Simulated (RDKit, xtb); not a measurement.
Species: thiophene, C₄H₄S (charge 0, singlet). SMILES: s1cccc1

Atoms: S1, C2, C3, C4, C5, H6, H7, H8, H9. Bonds: S1-C2, S1-C3, C2-C4, C2-H6, C3-C5, C3-H7, C4-C5, C4-H8, C5-H9.

Optimised bond lengths (Å) and angles (degrees) at several levels: GFN-FF with xtb; MMFF94 with RDKit; UFF with RDKit.

```tsv
coordinate	GFN-FF	MMFF94	UFF
S1-C2	1.731	1.712	[?]
C2-C4	1.350	1.378	[?]
C2-H6	1.074	1.081	[?]
C4-C5	1.428	1.425	[?]
C4-H8	1.080	1.083	[?]
C2-S1-C3	92.1	91.8	[?]
S1-C2-C4	110.8	112.1	[?]
S1-C2-H6	123.7	120.1	[?]
C4-C2-H6	125.5	127.8	[?]
C2-C4-C5	113.2	112.0	[?]
```

Task: What belongs in the gaps?

Result: 
- S1-C2, UFF: 1.681
- C2-C4, UFF: 1.388
- C2-H6, UFF: 1.082
- C4-C5, UFF: 1.400
- C4-H8, UFF: 1.082
- C2-S1-C3, UFF: 96.7
- S1-C2-C4, UFF: 108.0
- S1-C2-H6, UFF: 126.1
- C4-C2-H6, UFF: 125.8
- C2-C4-C5, UFF: 113.6
